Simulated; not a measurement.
Antifluorite Na2Se was calculated with HSE06-D3(BJ) (plane waves, PAW).

Settings: plane-wave cutoff 460 eV, 6×6×6 k mesh, Fermi–Dirac smearing 0.01 eV, scalar-relativistic PAW data made under PBE.

Cell (relaxed at this level):

Space group Fm-3m (No. 225); a = 6.6185 Å, b = 6.6185 Å, c = 6.6185 Å, α = 90.00°, β = 90.00°, γ = 90.00°

| atom | site | symmetry | x | y | z |
|---|---|---|---|---|---|
| Na | 8c | -43m | 0.2500 | 0.2500 | 0.2500 |
| Se | 4a | m-3m | 0.0000 | 0.0000 | 0.0000 |
(The calculation used a cell of 3 atoms; values per cell refer to that cell.)

Problem. Give the computed bulk modulus B0, band gap and pressure derivative B′ of the bulk modulus.

Solution. 
* **bulk modulus B0**: 30.8 GPa
* **band gap**: 3.24 eV (on the SCF k mesh) (direct)
* **pressure derivative B′ of the bulk modulus**: 4.3

Note: the volume lies 8 % below that of the published cell.

Spin–orbit coupling is not included.

The computed numbers hold no vibrational or temperature effects.

Cost on a shared machine: about 9 core-minutes (a rough figure).
